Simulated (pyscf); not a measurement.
Thermochemistry of product channels of F–Al(F)–F + H₂C=CH₂ on the singlet surface, in eV, from ωB97M-D3(BJ)/def2-TZVP energies (ideal gas, 1 atm, RRHO with modes under 100 cm⁻¹ raised to 100, one conformer, R ln 2 for chiral ones without a mode under 150 cm⁻¹). Optimised with ωB97X-D3(BJ)/def2-SVP in PySCF.

```
products               ΔE  ΔH(298 K)  ΔG(298 K)  ΔG(900 K)
------------------  -----  ---------  ---------  ---------
F–CH₂–CH₂–Al(F)–F   +0.48      +0.56      +1.02      +1.91
H₂C=CH–F + F–AlH–F  +2.38      +2.30      +2.24      +2.11
```

In the conformer of F–CH₂–CH₂–Al(F)–F used here, the fluorine on carbon also coordinates to aluminium, closing a four-membered ring. These are energies of the channels, which say nothing of barriers.
